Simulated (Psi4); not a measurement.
**ROHF/aug-pcseg-0 (density fitting) run of CHO2 (SMILES [O]C=O)**

What is the vertical electron affinity of CHO2 at ROHF/aug-pcseg-0 (density fitting)? 

Program for the calculation: Psi4 1.11.

2 further runs of the same task are left out: 2 set aside as unsound or not needed.

### 1 The structure to begin with

CHO2 has 4 atoms, charge 0, and is taken as a doublet. As SMILES, `[O]C=O`. Geometry: relaxed at PBE0-D4/def2-TZVP.

Bond lengths: O1–C2 1.215 Å, C2–O3 1.215 Å, C2–H4 1.171 Å. Angles: O1–C2–O3 145.7°, O1–C2–H4 107.1°, O3–C2–H4 107.1°.

### 2 A single-point energy at ROHF/aug-pcseg-0 (density fitting)

File job.inp:

```
memory 1.6 GB

molecule {
  0 2
  O     -1.139100     0.040200     0.481900
  C     -0.004500    -0.097700     0.071000
  O      1.014500    -0.755200     0.138000
  H      0.184800     0.752600    -0.711300
  symmetry c1
}

set basis aug-pcseg-0
set reference rohf

e_tot = energy("hf")
```

The run is started by

```
psi4 job.inp job.out -n 1
```

job.out:

```text
[...]
  Running in c1 symmetry.
[...]
  Nuclear repulsion =   63.539037247941266
[...]
  Multiplicity = 2
[...]
  Nalpha       = 12
  Nbeta        = 11
[...]
    Number of basis functions: 42
[...]
   @DF-ROHF iter   1:  -187.39347377946524   -4.87662e-01   8.82274e-03 DIIS
[...]
   @DF-ROHF iter  11:  -187.49693802637728    2.00769e-07   8.42063e-07 DIIS
[...]
    Orbital Energies [Eh]
    ---------------------
    Doubly Occupied:
       1A    -20.670573     2A    -20.670450     3A    -11.473308
       4A     -1.533105     5A     -1.457813     6A     -0.849992
       7A     -0.763163     8A     -0.712827     9A     -0.700800
      10A     -0.530379    11A     -0.523348
    Singly Occupied:
      12A     -0.304117
[...]
  @DF-ROHF Final Energy:  -187.49693802637728
   => Energetics <=
    Nuclear Repulsion Energy =             63.5390372479412662
    One-Electron Energy =                -381.7801606173463824
    Two-Electron Energy =                 130.7441853430278229
    Total Energy =                       -187.4969380263772791
[...]
 Multipole Moments:
 ------------------------------------------------------------------------------------
     Multipole            Electronic (a.u.)      Nuclear  (a.u.)        Total (a.u.)
 ------------------------------------------------------------------------------------
 L = 1.  Multiply by 2.5417464519 to convert [e a0] to [Debye]
 Dipole X            :         -0.0631872            0.2118088            0.1486216
 Dipole Y            :         -0.2832945            0.9515203            0.6682258
 Dipole Z            :          0.2607416           -0.8753769           -0.6146353
 Magnitude           :                                                    0.9199949
[...]
```

Run time: 1.6 s. Hardware: 1 thread of Intel Xeon 6975P-C (Granite Rapids), shared host; peak memory 0.15 GiB.

### 3 The singlet anion at the same level

File cho2.inp:

```
memory 1.6 GB

molecule {
  -1 1
  O     -1.139100     0.040200     0.481900
  C     -0.004500    -0.097700     0.071000
  O      1.014500    -0.755200     0.138000
  H      0.184800     0.752600    -0.711300
  symmetry c1
}

set basis aug-pcseg-0
set reference rhf

energy('scf')
print_variables()
```

The run is started by

```
psi4 cho2.inp cho2.out -n 1
```

cho2.out:

```text
[...]
  Running in c1 symmetry.
[...]
  Nuclear repulsion =   63.539037247941266
[...]
  Multiplicity = 1
[...]
  Nalpha       = 12
  Nbeta        = 12
[...]
    Number of basis functions: 42
[...]
   @DF-RHF iter   1:  -187.48590427150071   -5.80093e-01   1.45730e-02 ADIIS/DIIS
[...]
   @DF-RHF iter   8:  -187.62565532907601   -4.88438e-09   2.69755e-07 DIIS
[...]
    Orbital Energies [Eh]
    ---------------------
    Doubly Occupied:
       1A    -20.325248     2A    -20.325142     3A    -11.158677
       4A     -1.213378     5A     -1.136266     6A     -0.545193
       7A     -0.453059     8A     -0.415146     9A     -0.388497
      10A     -0.246090    11A     -0.212797    12A     -0.163611
[...]
  @DF-RHF Final Energy:  -187.62565532907601
   => Energetics <=
    Nuclear Repulsion Energy =             63.5390372479412662
    One-Electron Energy =                -389.1631992379226404
    Two-Electron Energy =                 137.9985066609053490
    Total Energy =                       -187.6256553290760110
[...]
 Multipole Moments:
 ------------------------------------------------------------------------------------
     Multipole            Electronic (a.u.)      Nuclear  (a.u.)        Total (a.u.)
 ------------------------------------------------------------------------------------
 L = 1.  Multiply by 2.5417464519 to convert [e a0] to [Debye]
 Dipole X            :         -0.1510867            0.2118088            0.0607221
 Dipole Y            :         -0.6786280            0.9515203            0.2728923
 Dipole Z            :          0.6243945           -0.8753769           -0.2509824
 Magnitude           :                                                    0.3756987
[...]
```

Wall time 1.7 s (1 thread of Intel Xeon 6975P-C (Granite Rapids), shared host); peak memory 0.17 GiB.

### 4 Summary of results

At ROHF/aug-pcseg-0 (density fitting):

```
                                                            quantity          value
                                          doublet CHO2: total energy  -187.49694 Eh
                                         doublet CHO2: dipole moment         2.34 D
                                         singlet anion: total energy  -187.62566 Eh
                                          singlet anion: HOMO energy       -4.45 eV
                                          singlet anion: LUMO energy        5.00 eV
singlet anion: HOMO–LUMO gap (to an unbound level, set by the basis)        9.46 eV
                   vertical electron affinity (to the singlet anion)       3.503 eV
```

In words: At fixed nuclei the extra electron is bound by 3.50 eV (81 kcal/mol).
